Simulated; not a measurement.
Energy profile

The step: CH₄N₂ ([NH][CH][NH2]) + H₂O → CH₄N₂ ([NH][CH][NH2]) + H₂O; bonds formed: H1–O7, N5–H6; bonds broken: H1–N2, H6–O7 (atoms numbered as in the saddle structure below).

```xyz
10
angstrom
H -0.1109 -1.1401 0.2984
N 0.9654 -0.6949 0.0813
C 0.8283 0.5508 -0.2983
H 1.7042 1.1495 -0.5508
N -0.3716 1.0700 -0.3719
H -1.1574 0.2415 -0.0563
O -1.4364 -1.0135 0.2904
H 1.8890 -1.0863 0.1259
H -0.4666 2.0233 -0.6727
H -1.8439 -1.1004 1.1542
```

Electronic energies by CCSD(T) at an estimated basis limit (MP2 extrapolated from triple and quadruple zeta, plus CCSD(T) − MP2 in triple zeta), on PBE0-D4/def2-TZVP structures; CH$_{6}$N$_{2}$O, singlet; no counterpoise correction. Program: an electronic-structure code. Basis: def2-TZVPP and def2-QZVPP. Cores are frozen in the correlated methods. Extrapolation: Hartree–Fock as exp(−7.88 √X), correlation as X^−2.97.

(1) Give the profile in kcal/mol, counted from the separated reactants. (Judge from chemistry; the value comes from the calculation.)

The T1 diagnostic stays at or below 0.016.

Results:

(1) By the calculation:
```tsv
point	kcal/mol
separated: CH$_{4}$N$_{2}$ (linked as [NH][CH][NH2]; H1, N2, C3, H4, N5, H8, H9; singlet) + H$_{2}$O (H6, O7, H10; singlet)	0.00
start structure	-10.51
saddle	8.81
end structure	-10.51
separated: H$_{2}$O (H1, O7, H10; singlet) + CH$_{4}$N$_{2}$ (linked as [NH][CH][NH2]; N2, C3, H4, N5, H6, H8, H9; singlet)	0.00
```

For scale, one of the runs: CCSD(T)/def2-TZVPP, 208 basis functions, launched by `dft run in.yaml --threads 4 --pin off --events-out ev --progress --plain --max-ram 9574MiB`. Hardware: 4 CPU threads of an AMD EPYC 9R45, shared host. Wall time 15 s; peak host memory 3.1 GiB.
